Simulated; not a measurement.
Born–Oppenheimer molecular dynamics of CH3SSi (6 atoms, charge 0, multiplicity 2). It starts from a relaxed structure.

The calculation used an electronic-structure code, UKS PBE0-D4/6-31G.

```
ensemble                      : NVE (velocity Verlet)
time step                     : 0.25 fs
steps asked                   : 166
starting velocities drawn for : 700 K
seed                          : 827063
```

Frames 2.5 fs apart, positions in Å.

Velocities at 10.0 fs (Å/ps):

```
Si 2.00 -1.78 1.31
C 0.98 7.08 1.24
S -1.11 -0.53 -2.21
H -9.72 -7.67 0.13
H -9.34 -0.32 9.96
H -13.04 -10.20 8.78
```

```xyz
6
Properties=species:S:1:pos:R:3 time_fs=10.0 energy_less_start_eV=0.270 T=179
Si -0.823 0.323 -0.771
C 0.137 -0.390 0.371
S 1.055 -0.359 1.760
H -1.794 -0.472 -1.718
H -0.991 1.824 -0.759
H 2.097 -1.042 1.290
6
Properties=species:S:1:pos:R:3 time_fs=12.5 energy_less_start_eV=0.268 T=181
Si -0.821 0.319 -0.770
C 0.139 -0.375 0.373
S 1.052 -0.360 1.756
H -1.792 -0.474 -1.696
H -1.015 1.819 -0.741
H 2.100 -1.087 1.306
6
Properties=species:S:1:pos:R:3 time_fs=15.0 energy_less_start_eV=0.230 T=256
Si -0.822 0.317 -0.773
C 0.139 -0.365 0.374
S 1.052 -0.361 1.756
H -1.749 -0.451 -1.641
H -1.042 1.806 -0.735
H 2.146 -1.153 1.320
6
Properties=species:S:1:pos:R:3 time_fs=17.5 energy_less_start_eV=0.290 T=140
Si -0.827 0.319 -0.778
C 0.139 -0.360 0.373
S 1.054 -0.362 1.759
H -1.706 -0.438 -1.594
H -1.070 1.792 -0.741
H 2.173 -1.198 1.353
6
Properties=species:S:1:pos:R:3 time_fs=20.0 energy_less_start_eV=0.199 T=315
Si -0.832 0.323 -0.785
C 0.140 -0.360 0.373
S 1.060 -0.365 1.764
H -1.708 -0.473 -1.598
H -1.101 1.788 -0.759
H 2.155 -1.205 1.405
6
Properties=species:S:1:pos:R:3 time_fs=22.5 energy_less_start_eV=0.126 T=456
Si -0.839 0.331 -0.793
C 0.142 -0.365 0.371
S 1.069 -0.368 1.772
H -1.743 -0.544 -1.641
H -1.132 1.797 -0.787
H 2.108 -1.188 1.463
6
Properties=species:S:1:pos:R:3 time_fs=25.0 energy_less_start_eV=0.172 T=368
Si -0.848 0.340 -0.803
C 0.143 -0.374 0.368
S 1.079 -0.371 1.783
H -1.763 -0.603 -1.675
H -1.164 1.812 -0.823
H 2.087 -1.191 1.503
6
Properties=species:S:1:pos:R:3 time_fs=27.5 energy_less_start_eV=0.100 T=507
Si -0.859 0.347 -0.815
C 0.144 -0.384 0.363
S 1.088 -0.372 1.796
H -1.740 -0.617 -1.673
H -1.193 1.820 -0.867
H 2.119 -1.237 1.513
6
Properties=species:S:1:pos:R:3 time_fs=30.0 energy_less_start_eV=0.083 T=540
Si -0.872 0.354 -0.828
C 0.145 -0.396 0.356
S 1.097 -0.373 1.811
H -1.683 -0.591 -1.641
H -1.216 1.818 -0.913
H 2.158 -1.289 1.506
6
Properties=species:S:1:pos:R:3 time_fs=32.5 energy_less_start_eV=0.162 T=387
Si -0.885 0.360 -0.840
C 0.145 -0.407 0.348
S 1.106 -0.374 1.825
H -1.630 -0.565 -1.617
H -1.231 1.808 -0.959
H 2.157 -1.307 1.496
6
Properties=species:S:1:pos:R:3 time_fs=35.0 energy_less_start_eV=0.137 T=434
Si -0.895 0.367 -0.849
C 0.143 -0.415 0.340
S 1.117 -0.377 1.838
H -1.621 -0.587 -1.642
H -1.238 1.803 -1.002
H 2.110 -1.282 1.491
6
Properties=species:S:1:pos:R:3 time_fs=37.5 energy_less_start_eV=0.182 T=349
Si -0.902 0.373 -0.855
C 0.141 -0.422 0.332
S 1.126 -0.379 1.851
H -1.644 -0.642 -1.706
H -1.239 1.811 -1.042
H 2.059 -1.250 1.479
```

Of the whole run (42 fs, mean temperature of the second half 402 K): The conserved energy stayed within 0.056 meV per atom of its start (net change 0.03 meV per atom), so the integration is sound. A run of 0.042 ps of so small a system gives no equilibrium averages. Limits of this set-up: no polarisation functions.

Run time: 5.3 min on 1 thread of Arm Neoverse V2 (shared host), peak memory 0.2 GiB.
